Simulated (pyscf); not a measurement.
PySCF, gas phase, ωB97X-D3(BJ)/def2-SVP geometries.

**Question.** Estimate by transition-state theory the rate constant of `[CH3][Zn][Cl]` + `[H][H]` → `[CH4]` + `[Cl][ZnH]` (singlet surface; C–Zn, H–H broken, C–H, H–Zn formed) at 900 K, with ωB97M-D3(BJ)/def2-TZVP energies (ideal gas, 1 atm, RRHO with modes under 100 cm⁻¹ raised to 100, one conformer, R ln 2 for chiral ones without a mode under 150 cm⁻¹; no tunnelling).

**Answer.** The electronic barrier is 47.4 kcal/mol and the thermal terms add +22.8, so ΔG‡ = 70.2 kcal/mol. With k_BT/h = 1.88e+13 s⁻¹ and RT = 1.788 kcal/mol, and a volume of 1.23e-19 cm³ per molecule at 1 atm, k = 2.0e-23 cm³ molecule⁻¹ s⁻¹. Wigner's tunnelling factor for 1703i cm⁻¹ would be 1.31. A shift of 1 kcal/mol in the barrier changes k by a factor 1.7. At the saddle there is also a short H–Zn contact that neither side keeps. One saddle was located; it need not be the lowest between these sides. Elements up to Kr have no core potential and no relativistic terms here.
